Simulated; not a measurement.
Input for the program: U-CCSD(T)/cc-pVDZ on CH3O (SMILES C[O]), 2S+1 = 2.

Input:
```yaml
crystal:
  periodic: [false, false, false]
  atoms:
    - {symbol: C, position_ang: [-0.56781298, 0.03553674, 0.06612936]}
    - {symbol: O, position_ang: [0.78193851, -0.07431068, -0.08263331]}
    - {symbol: H, position_ang: [-0.90012233, -0.06046926, 1.10941975]}
    - {symbol: H, position_ang: [-0.81361453, 1.07070990, -0.24421712]}
    - {symbol: H, position_ang: [-1.13489335, -0.62897570, -0.60091230]}
basis:
  gaussian:
    orbitals: cc-pVDZ
magnetization: {spin_polarized: true, initial_magnetization: 1}
correlation: {method: ccsd_t, electrons: outside_noble_gas}
accuracy: high
relax: {f_tol: 0.0005, max_steps: 60}
scf: {omitted_lower_state_checks: [cluster_reference]}
output: {forces: true}
```

Program output:

```
WARN dft: RAYON_NUM_THREADS=1 ignored (pool sized by the plan → 1); use --threads N
Functional definition: HF
these checks for a lower state are left out or cut short: cluster_reference
integrals: 0.04 GiB planned
982 factors; integrals over basis functions are off by at most 1.9e-9 eV
mean field: 0.10 GiB planned
mean field evaluation 1: about -3111.1573 eV, gradient 1.7e1 eV
mean field evaluation 2: about -3111.1571 eV, gradient 1.7e1 eV
mean field evaluation 4: about -3113.5587 eV, gradient 3.4e0 eV
mean field evaluation 8: about -3113.7865 eV, gradient 5.0e-2 eV
mean field evaluation 16: about -3113.6493 eV, gradient 6.3e-2 eV
mean field evaluation 32: about -3113.7862 eV, gradient 2.3e-1 eV
mean field -3113.78643935 eV, -114.4295410458 hartree, gradient 2.8e-8 eV, S^2 0.757743; 6 other end points of the search recorded, 0 dependent functions left out
2 core orbitals not correlated
reference -3113.78643935 eV, -114.4295410458 hartree; 7, 6 occupied and 34, 35 virtual orbitals, 982 factors
densities: 0.23 GiB planned
second order -7.81522916 eV of doubles, -0.00000000 eV of singles
coupled cluster: 0.18 GiB planned
cycle   1  -8.38208344 eV  change   -5.7e-1 eV  update   6.1e-2
cycle   2  -8.61715098 eV  change   -2.4e-1 eV  update   2.0e-2
cycle   3  -8.66594858 eV  change   -4.9e-2 eV  update   1.2e-2
cycle   4  -8.66819590 eV  change   -2.2e-3 eV  update   6.0e-3
cycle   5  -8.66862617 eV  change   -4.3e-4 eV  update   2.2e-3
cycle   6  -8.66901691 eV  change   -3.9e-4 eV  update   6.8e-4
cycle   7  -8.66895396 eV  change    6.3e-5 eV  update   2.2e-4
cycle   8  -8.66896446 eV  change   -1.1e-5 eV  update   9.3e-5
cycle   9  -8.66894969 eV  change    1.5e-5 eV  update   3.7e-5
cycle  10  -8.66895413 eV  change   -4.4e-6 eV  update   1.6e-5
cycle  11  -8.66895897 eV  change   -4.8e-6 eV  update   8.6e-6
cycle  12  -8.66895776 eV  change    1.2e-6 eV  update   4.7e-6
cycle  13  -8.66895679 eV  change    9.7e-7 eV  update   2.4e-6
cycle  14  -8.66895548 eV  change    1.3e-6 eV  update   9.4e-7
cycle  15  -8.66895543 eV  change    5.4e-8 eV  update   3.8e-7
cycle  16  -8.66895533 eV  change    9.8e-8 eV  update   1.4e-7
cycle  17  -8.66895539 eV  change   -5.8e-8 eV  update   5.4e-8
cycle  18  -8.66895537 eV  change    1.7e-8 eV  update   2.9e-8
cycle  19  -8.66895538 eV  change   -7.8e-9 eV  update   1.8e-8
cycle  20  -8.66895496 eV  change    4.2e-7 eV  update   7.4e-8
cycle  21  -8.66895492 eV  change    3.9e-8 eV  update   2.1e-8
cycle  22  -8.66895490 eV  change    2.1e-8 eV  update   6.7e-9
cycle  23  -8.66895490 eV  change   2.8e-10 eV  update   2.6e-9
cycle  24  -8.66895490 eV  change   3.9e-10 eV  update  9.4e-10
perturbative correction -0.18244981 eV, -0.0067049067 hartree
the calculation of the forces begins
relax step   1: F+E_penalty+E_count = -3122.63784405 eV  Δ(F+E_penalty+E_count) = +0.000e0 eV  max|allowed force component| = 7.233e-1 eV/Å  Δτ_max = 0.0000 Å  (217 SCF iters, accepted)
these checks for a lower state are left out or cut short: starts, cluster_reference, orbital_swaps, neighbouring_geometries, increment
integrals: 0.04 GiB planned
982 factors; integrals over basis functions are off by at most 1.8e-9 eV
mean field: 0.10 GiB planned
mean field -3113.77954822 eV, -114.4292878013 hartree, gradient 3.0e-8 eV, S^2 0.757759; 0 other end points of the search recorded, 0 dependent functions left out
2 core orbitals not correlated
reference -3113.77954822 eV, -114.4292878013 hartree; 7, 6 occupied and 34, 35 virtual orbitals, 982 factors
densities: 0.23 GiB planned
second order -7.82864005 eV of doubles, -0.00000000 eV of singles
coupled cluster: 0.18 GiB planned
cycle   1  -8.39639175 eV  change   -5.7e-1 eV  update   6.1e-2
cycle   2  -8.63312572 eV  change   -2.4e-1 eV  update   2.0e-2
cycle   3  -8.68293420 eV  change   -5.0e-2 eV  update   1.2e-2
cycle   4  -8.68530391 eV  change   -2.4e-3 eV  update   6.0e-3
cycle   5  -8.68577099 eV  change   -4.7e-4 eV  update   2.3e-3
cycle   6  -8.68618472 eV  change   -4.1e-4 eV  update   7.0e-4
cycle   7  -8.68611909 eV  change    6.6e-5 eV  update   2.3e-4
cycle   8  -8.68613017 eV  change   -1.1e-5 eV  update   9.7e-5
cycle   9  -8.68611445 eV  change    1.6e-5 eV  update   4.0e-5
cycle  10  -8.68611903 eV  change   -4.6e-6 eV  update   1.7e-5
cycle  11  -8.68612425 eV  change   -5.2e-6 eV  update   9.5e-6
cycle  12  -8.68612298 eV  change    1.3e-6 eV  update   5.2e-6
cycle  13  -8.68612176 eV  change    1.2e-6 eV  update   2.7e-6
cycle  14  -8.68612033 eV  change    1.4e-6 eV  update   9.9e-7
cycle  15  -8.68612020 e
[...]
most 0.000 for the correlated occupied ones
reference -3113.77625715 eV, -114.4291668570 hartree; 7, 6 occupied and 34, 35 virtual orbitals, 982 factors
densities: 0.23 GiB planned
second order -7.83161905 eV of doubles, -0.00000000 eV of singles
coupled cluster: 0.18 GiB planned
cycle   1  -8.40035551 eV  change   -5.7e-1 eV  update   6.1e-2
cycle   2  -8.63734432 eV  change   -2.4e-1 eV  update   2.0e-2
cycle   3  -8.68734506 eV  change   -5.0e-2 eV  update   1.2e-2
cycle   4  -8.68968406 eV  change   -2.3e-3 eV  update   5.9e-3
cycle   5  -8.69016542 eV  change   -4.8e-4 eV  update   2.2e-3
cycle   6  -8.69057573 eV  change   -4.1e-4 eV  update   7.0e-4
cycle   7  -8.69050927 eV  change    6.6e-5 eV  update   2.2e-4
cycle   8  -8.69051907 eV  change   -9.8e-6 eV  update   9.8e-5
cycle   9  -8.69050298 eV  change    1.6e-5 eV  update   4.0e-5
cycle  10  -8.69050723 eV  change   -4.3e-6 eV  update   1.8e-5
cycle  11  -8.69051255 eV  change   -5.3e-6 eV  update   9.8e-6
cycle  12  -8.69051142 eV  change    1.1e-6 eV  update   5.4e-6
cycle  13  -8.69050989 eV  change    1.5e-6 eV  update   2.8e-6
cycle  14  -8.69050855 eV  change    1.3e-6 eV  update   1.0e-6
cycle  15  -8.69050842 eV  change    1.2e-7 eV  update   4.0e-7
cycle  16  -8.69050826 eV  change    1.6e-7 eV  update   1.6e-7
cycle  17  -8.69050831 eV  change   -5.0e-8 eV  update   5.8e-8
cycle  18  -8.69050831 eV  change   -1.4e-9 eV  update   3.1e-8
cycle  19  -8.69050832 eV  change   -8.7e-9 eV  update   1.9e-8
cycle  20  -8.69050809 eV  change    2.3e-7 eV  update   6.7e-8
cycle  21  -8.69050807 eV  change    2.3e-8 eV  update   1.8e-8
cycle  22  -8.69050806 eV  change    6.5e-9 eV  update   5.3e-9
cycle  23  -8.69050806 eV  change   1.0e-10 eV  update   2.0e-9
cycle  24  -8.69050806 eV  change   4.8e-10 eV  update  7.2e-10
perturbative correction -0.18504023 eV, -0.0068001031 hartree
the calculation of the forces begins
relax step   6: F+E_penalty+E_count = -3122.65180545 eV  Δ(F+E_penalty+E_count) = -6.157e-6 eV  max|allowed force component| = 8.200e-4 eV/Å  Δτ_max = 0.0004 Å  (37 SCF iters, accepted)
these checks for a lower state are left out or cut short: starts, cluster_reference, orbital_swaps, neighbouring_geometries, increment
integrals: 0.04 GiB planned
982 factors; integrals over basis functions are off by at most 1.8e-9 eV
mean field: 0.10 GiB planned
mean field -3113.77628139 eV, -114.4291677476 hartree, gradient 1.3e-8 eV, S^2 0.757674; 0 other end points of the search recorded, 0 dependent functions left out
2 core orbitals not correlated
reference -3113.77628139 eV, -114.4291677476 hartree; 7, 6 occupied and 34, 35 virtual orbitals, 982 factors
densities: 0.23 GiB planned
second order -7.83160222 eV of doubles, -0.00000000 eV of singles
coupled cluster: 0.18 GiB planned
cycle   1  -8.40033761 eV  change   -5.7e-1 eV  update   6.1e-2
cycle   2  -8.63732484 eV  change   -2.4e-1 eV  update   2.0e-2
cycle   3  -8.68732402 eV  change   -5.0e-2 eV  update   1.2e-2
cycle   4  -8.68966296 eV  change   -2.3e-3 eV  update   5.9e-3
cycle   5  -8.69014406 eV  change   -4.8e-4 eV  update   2.2e-3
cycle   6  -8.69055403 eV  change   -4.1e-4 eV  update   7.0e-4
cycle   7  -8.69048762 eV  change    6.6e-5 eV  update   2.2e-4
cycle   8  -8.69049768 eV  change   -1.0e-5 eV  update   9.8e-5
cycle   9  -8.69048149 eV  change    1.6e-5 eV  update   4.0e-5
cycle  10  -8.69048583 eV  change   -4.3e-6 eV  update   1.8e-5
cycle  11  -8.69049106 eV  change   -5.2e-6 eV  update   9.8e-6
cycle  12  -8.69048999 eV  change    1.1e-6 eV  update   5.4e-6
cycle  13  -8.69048858 eV  change    1.4e-6 eV  update   2.8e-6
cycle  14  -8.69048714 eV  change    1.4e-6 eV  update   1.0e-6
cycle  15  -8.69048699 eV  change    1.5e-7 eV  update   4.0e-7
cycle  16  -8.69048692 eV  change    6.5e-8 eV  update   1.5e-7
cycle  17  -8.69048699 eV  change   -6.9e-8 eV  update   5.8e-8
cycle  18  -8.69048697 eV  change    2.2e-8 eV  update   2.9e-8
cycle  19  -8.69048699 eV  change   -1.6e-8 eV  update   1.8e-8
cycle  20  -8.69048665 eV  change    3.4e-7 eV  update   6.9e-8
cycle  21  -8.69048662 eV  change    2.8e-8 eV  update   1.9e-8
cycle  22  -8.69048660 eV  change    1.7e-8 eV  update   6.1e-9
cycle  23  -8.69048660 eV  change    1.7e-9 eV  update   2.5e-9
cycle  24  -8.69048660 eV  change   8.0e-10 eV  update  8.7e-10
perturbative correction -0.18503748 eV, -0.0068000019 hartree
the calculation of the forces begins
relax step   7: F+E_penalty+E_count = -3122.65180547 eV  Δ(F+E_penalty+E_count) = -1.871e-8 eV  max|allowed force component| = 8.415e-5 eV/Å  Δτ_max = 0.0000 Å  (33 SCF iters, accepted)
these checks for a lower state are left out or cut short: cluster_reference
integrals: 0.04 GiB planned
982 factors; integrals over basis functions are off by at most 1.8e-9 eV
mean field: 0.10 GiB planned
mean field evaluation 128: about -3113.6524 eV, gradient 7.1e-2 eV
mean field evaluation 160: about -3113.6525 eV, gradient 3.8e-7 eV
mean field -3113.77628139 eV, -114.4291677476 hartree, gradient 1.3e-8 eV, S^2 0.757674; 7 other end points of the search recorded, 0 dependent functions left out
2 core orbitals not correlated
reference -3113.77628139 eV, -114.4291677476 hartree; 7, 6 occupied and 34, 35 virtual orbitals, 982 factors
densities: 0.23 GiB planned
second order -7.83160222 eV of doubles, -0.00000000 eV of singles
coupled cluster: 0.18 GiB planned
cycle   1  -8.40033761 eV  change   -5.7e-1 eV  update   6.1e-2
cycle   2  -8.63732484 eV  change   -2.4e-1 eV  update   2.0e-2
cycle   3  -8.68732402 eV  change   -5.0e-2 eV  update   1.2e-2
cycle   4  -8.68966296 eV  change   -2.3e-3 eV  update   5.9e-3
cycle   5  -8.69014406 eV  change   -4.8e-4 eV  update   2.2e-3
cycle   6  -8.69055403 eV  change   -4.1e-4 eV  update   7.0e-4
cycle   7  -8.69048762 eV  change    6.6e-5 eV  update   2.2e-4
cycle   8  -8.69049768 eV  change   -1.0e-5 eV  update   9.8e-5
cycle   9  -8.69048150 eV  change    1.6e-5 eV  update   4.0e-5
cycle  10  -8.69048583 eV  change   -4.3e-6 eV  update   1.8e-5
cycle  11  -8.69049111 eV  change   -5.3e-6 eV  update   9.8e-6
cycle  12  -8.69049000 eV  change    1.1e-6 eV  update   5.4e-6
cycle  13  -8.69048859 eV  change    1.4e-6 eV  update   2.8e-6
cycle  14  -8.69048714 eV  change    1.4e-6 eV  update   1.0e-6
cycle  15  -8.69048700 eV  change    1.4e-7 eV  update   4.0e-7
cycle  16  -8.69048693 eV  change    7.2e-8 eV  update   1.5e-7
cycle  17  -8.69048698 eV  change   -5.1e-8 eV  update   5.8e-8
cycle  18  -8.69048699 eV  change   -1.1e-8 eV  update   2.9e-8
cycle  19  -8.69048698 eV  change    1.3e-8 eV  update   1.8e-8
cycle  20  -8.69048665 eV  change    3.3e-7 eV  update   6.8e-8
cycle  21  -8.69048662 eV  change    2.9e-8 eV  update   1.9e-8
cycle  22  -8.69048660 eV  change    1.6e-8 eV  update   5.9e-9
cycle  23  -8.69048660 eV  change    1.3e-9 eV  update   2.3e-9
cycle  24  -8.69048660 eV  change    1.0e-9 eV  update  8.0e-10
perturbative correction -0.18503748 eV, -0.0068000019 hartree
the calculation of the forces begins
Total energy: -3122.65180547 eV, -114.7553372415 hartree
Atom 0 at    -0.570000     0.039895     0.064981 Å, force    -0.000003    -0.000023     0.000008 eV/Å
Atom 1 at     0.798369    -0.074344    -0.084878 Å, force     0.000039     0.000001    -0.000006 eV/Å
Atom 2 at    -0.906876    -0.067431     1.118558 Å, force    -0.000020    -0.000001    -0.000084 eV/Å
Atom 3 at    -0.812918     1.083780    -0.248657 Å, force    -0.000017    -0.000028     0.000012 eV/Å
Atom 4 at    -1.143080    -0.639409    -0.602218 Å, force     0.000001     0.000051     0.000070 eV/Å
Dipole moment:    -0.375195     0.067860     0.028945 e Å
Checks for a lower state left out: cluster_reference
```

The calculation finished and met its thresholds.

Cost: roughly 90 core-seconds.
